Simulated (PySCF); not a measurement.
Gas-phase reaction: 2 H₂CSiH₂ + 2 CH₃CO (acetyl) + C₄H₆ (cyclic) ⇌ 2 (CH₃)₃SiOH + 4 C

Energies from PySCF (xtb for GFN2), thermal terms from the rigid-rotor harmonic-oscillator model, ideal gas at 1 bar. † marks an energy on the PBE0/def2-TZVP geometry and frequencies; other levels use their own. MP2 freezes the core. 6-31G* has spherical d functions here. Open shells (unrestricted): CH₃CO (acetyl) (multiplicity 2), C (multiplicity 3, electronic degeneracy 9); the rest are closed-shell singlets. GFN2 has no spin-polarisation term. Spin-orbit splitting is ignored; it lowers the true energy and changes the entropy of C. H₂CSiH₂: computed as isolated molecules; such fragments, hydroxides, amides, oligomers or adducts are transient or little studied in the gas. MP2 isn't extrapolated to the basis-set limit; its ΔH°(298 K) is 1455.5 kJ in def2-SVP and 1371.8 kJ in def2-TZVPP. The harmonic model lacks anharmonicity and excited electronic states, which grow with temperature; levels with a mode under 35 cm⁻¹ are left out. Internal rotation in CH₃CO (acetyl), (CH₃)₃SiOH is treated as a harmonic vibration of one conformer, which makes the entropy rough.

ΔH° and ΔS° at 298 K: GFN2-xTB 2437 kJ, 98 J/K; HF/6-31G* 755 kJ, 81 J/K; M06-2X/def2-TZVP† 1361 kJ, 87 J/K; MP2/def2-SVP† 1456 kJ, 87 J/K.

Q: With the heat capacities included, give log10 K (1 bar) at 600, 1400, 1600, 2000, 2500 K from GFN2-xTB, HF/6-31G*, M06-2X/def2-TZVP†, MP2/def2-SVP†.

A: 
```
T (K)  GFN2-xTB  HF/6-31G*  M06-2X/def2-TZVP†  MP2/def2-SVP†
-----  --------  ---------  -----------------  -------------
600      -206.4      -60.7             -113.2         -121.4
1400      -83.9      -21.4              -43.8          -47.4
1600      -72.3      -17.6              -37.2          -40.3
2000      -56.1      -12.2              -27.9          -30.4
2500      -43.0       -7.8              -20.4          -22.4
```
